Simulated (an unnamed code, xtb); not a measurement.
Two isomers of C2FO2

We compare X, `O=C1O[C]1F`, a doublet, with Y, `O=[C]C(=O)F`, a doublet. Both are isolated molecules in the gas phase, relaxed with r2SCAN-D4/def2-SVP; the shapes shown needn't be the lowest conformers.

X (Å):

```json
{"atom": "C", "x (Å)": "1.6695", "y (Å)": "-0.0250", "z (Å)": "0.8881"}
{"atom": "C", "x (Å)": "2.0858", "y (Å)": "-1.3683", "z (Å)": "0.6414"}
{"atom": "F", "x (Å)": "2.0009", "y (Å)": "-2.4291", "z (Å)": "1.4088"}
{"atom": "O", "x (Å)": "1.0022", "y (Å)": "0.9374", "z (Å)": "1.0133"}
{"atom": "O", "x (Å)": "3.0211", "y (Å)": "-0.3539", "z (Å)": "0.9957"}
```

Y (Å):

```tsv
atom	x (Å)	y (Å)	z (Å)
C	0.0846	0.5019	0.2752
C	0.2427	-0.2348	-0.9905
F	1.2703	0.6249	0.8904
O	-0.9001	1.0909	0.5971
O	0.0189	-1.2933	-1.4424
```

**Question.** Which of the two would you expect CCSD(T)/def2-SVP + ΔMP2/def2-TZVPP electronic energies to favour?

**Answer.** Structure Y; the calculation gives E(Y) − E(X) = −1.623 eV.

Level by level:

```json
{"level": "GFN2-xTB", "geometry": "GFN2-xTB", "E(Y) − E(X) (eV)": "−1.061", "departure from the last row (eV)": "+0.562", "job, with rough time for the two": "optimisation"}
{"level": "HF/STO-3G", "geometry": "GFN2-xTB", "E(Y) − E(X) (eV)": "−0.862", "departure from the last row (eV)": "+0.761", "job, with rough time for the two": "single point, 4.1 s"}
{"level": "r2SCAN-D4/def2-SVP//GFN2-xTB", "geometry": "GFN2-xTB", "E(Y) − E(X) (eV)": "−1.459", "departure from the last row (eV)": "+0.164", "job, with rough time for the two": "single point, 13 s"}
{"level": "r2SCAN-D4/def2-SVP", "geometry": "r2SCAN-D4/def2-SVP", "E(Y) − E(X) (eV)": "−1.534", "departure from the last row (eV)": "+0.090", "job, with rough time for the two": "optimisation, 5 min"}
{"level": "HF/def2-SVP", "geometry": "r2SCAN-D4/def2-SVP", "E(Y) − E(X) (eV)": "−1.798", "departure from the last row (eV)": "−0.175", "job, with rough time for the two": "part of the CCSD(T) run"}
{"level": "MP2/def2-SVP", "geometry": "r2SCAN-D4/def2-SVP", "E(Y) − E(X) (eV)": "−1.633", "departure from the last row (eV)": "−0.010", "job, with rough time for the two": "part of the CCSD(T) run"}
{"level": "CCSD(T)/def2-SVP", "geometry": "r2SCAN-D4/def2-SVP", "E(Y) − E(X) (eV)": "−1.709", "departure from the last row (eV)": "−0.086", "job, with rough time for the two": "single point"}
{"level": "CCSD(T)/def2-SVP + ΔMP2/def2-TZVPP", "geometry": "r2SCAN-D4/def2-SVP", "E(Y) − E(X) (eV)": "−1.623", "departure from the last row (eV)": "", "job, with rough time for the two": "single point, 2.1 min"}
```

As drawn, Y has 1 C=O in place of 2 C–O. Structure X has a 3-membered ring, Y no ring.

The levels shown agree on the order. The largest departure from CCSD(T)/def2-SVP + ΔMP2/def2-TZVPP is that of HF/STO-3G, 0.761 eV. The last row adds to CCSD(T) the change of the MP2 difference between the two basis sets, here +0.086 eV.

With harmonic frequencies from r2SCAN-D4/def2-SVP (ideal gas, rigid rotor, one conformer each, 298.15 K, 1 atm): on the last row, ΔE + ΔZPE = −1.625, ΔH = −1.612, ΔG = −1.646 eV.

Open shells are spin-unrestricted, with notable spin contamination under HF/STO-3G. The correlated steps freeze 5 core orbitals. Run with the unnamed code, xtb 6.7.1; the last row on 1 thread of AMD EPYC (Zen 3) on a shared host.

Wall times with 5 atoms in the input: unnamed code (12 runs), 1.4 s to 3.4 min each. They ran on one thread of AMD EPYC (Zen 3). Each time covers all that its run computed. The machines were shared with other jobs. The unnamed code was a development build.
